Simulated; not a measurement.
Input file:

```yaml
crystal:
  periodic: [false, false, false]
  atoms:
    - {symbol: Al, position_ang: [0.000000, 0.000000, 0.000000]}
    - {symbol: As, position_ang: [0.000000, 0.000000, 3.055000]}
basis:
  gaussian: {orbitals: cc-pVDZ}
total_charge: 1
magnetization: {spin_polarized: true, initial_magnetization: 1}
correlation: {method: ccsdt_q, electrons: outside_noble_gas}
```

```sh
$ dft run in.yaml --threads 1 --pin off --events-out ev --progress --plain --max-ram 2393MiB
```

(1) Roughly how long does this take on 1 thread of Arm Neoverse V2, shared host, and how much host memory?

```
845 factors; integrals over basis functions are off by at most 2.2e-7 eV
mean field evaluation 1: about -67366.3530 eV, gradient 1.2e1 eV
mean field evaluation 2: about -67366.3709 eV, gradient 1.2e1 eV
mean field evaluation 4: about -67368.3810 eV, gradient 1.2e0 eV
mean field evaluation 8: about -67368.4279 eV, gradient 7.7e-2 eV
mean field evaluation 16: about -67368.4290 eV, gradient 1.5e-2 eV
mean field evaluation 32: about -67368.4290 eV, gradient 5.6e-6 eV
mean field evaluation 64: about -67370.4348 eV, gradient 9.3e-2 eV
mean field evaluation 96: about -67370.4352 eV, gradient 1.0e-4 eV
mean field evaluation 128: about -67368.7868 eV, gradient 9.9e0 eV
mean field evaluation 160: about -67370.3097 eV, gradient 1.2e-6 eV
...
mean field -67370.43515128 eV, -2475.8178264885 hartree, gradient 1.3e-6 eV, S^2 1.837123; 23 other end points of the search recorded, 0 dependent functions left out
determinant -67370.43515128 eV, -2475.8178264885 hartree, with singles and doubles -67373.46887420 eV, -2475.9293137496 hartree
determinant -67370.30967924 eV, -2475.8132154759 hartree, with singles and doubles -67373.41398236 eV, -2475.9272965115 hartree
determinant -67369.38597272 eV, -2475.7792698877 hartree, with singles and doubles -67372.81093978 eV, -2475.9051351056 hartree
determinant -67368.89730079 eV, -2475.7613115252 hartree, with singles and doubles -67372.33797170 eV, -2475.8877538492 hartree
determinant -67368.44404009 eV, -2475.7446545020 hartree, with singles and doubles -67371.25588555 eV, -2475.8479879166 hartree
determinant -67368.42901483 eV, -2475.7441023338 hartree, with singles and doubles -67371.99659036 eV, -2475.8752083162 hartree
determinant -67368.11331947 eV, -2475.7325007431 hartree, with singles and doubles -67371.77807868 eV, -2475.8671781603 hartree
determinant -67367.73521982 eV, -2475.7186058374 hartree, with singles and doubles -67370.77524692 eV, -2475.8303247725 hartree
determinant -67367.67035893 eV, -2475.7162222436 hartree, with singles and doubles -67371.46953881 eV, -2475.8558395291 hartree
determinant -67367.56815068 eV, -2475.7124661598 hartree, with singles and doubles -67370.24501297 eV, -2475.8108390346 hartree
determinant -67370.43515128 eV, -2475.8178264885 hartree, with singles and doubles -67373.50489619 eV, -2475.9306375332 hartree
determinant -67370.30967924 eV, -2475.8132154759 hartree, with singles and doubles -67373.46811588 eV, -2475.9292858818 hartree
19 core orbitals not correlated: weight in the atoms' cores, before any rotation towards them, 1.000 or more for the frozen orbitals, at most 0.000 for the correlated occupied ones
reference -67370.30967924 eV, -2475.8132154759 hartree; 4, 3 occupied and 22, 23 virtual orbitals, 845 factors
second order -2.07072954 eV of doubles, -0.00000000 eV of singles
...
cycle  20  -3.80703229 eV  change   -2.7e-4 eV  update   1.2e-4
cycle  21  -3.80680545 eV  change    2.3e-4 eV  update   7.0e-5
cycle  22  -3.80688081 eV  change   -7.5e-5 eV  update   4.5e-5
cycle  23  -3.80685878 eV  change    2.2e-5 eV  update   2.5e-5
cycle  24  -3.80685332 eV  change    5.5e-6 eV  update   1.1e-5
cycle  25  -3.80684928 eV  change    4.0e-6 eV  update   4.8e-6
cycle  26  -3.80684670 eV  change    2.6e-6 eV  update   2.3e-6
cycle  27  -3.80684528 eV  change    1.4e-6 eV  update   1.5e-6
cycle  28  -3.80684650 eV  change   -1.2e-6 eV  update   9.7e-7
cycle  29  -3.80684712 eV  change   -6.2e-7 eV  update   5.6e-7
perturbative correction -0.16250302 eV, -0.0059718759 hartree
WARN: the results are in doubt because among natural orbitals full CI differs from the method by +1.412 eV
Total energy: -67374.27902938 eV, -2475.9590864030 hartree
In doubt: among natural orbitals full CI differs from the method by +1.412 eV
```

The determinant lies 0.13 eV above the lowest one of its kind in the log. Its ⟨S²⟩ is 1.82 against 0.75 for a pure state.

## Answers

(1) 24 s wall and 0.15 GiB.
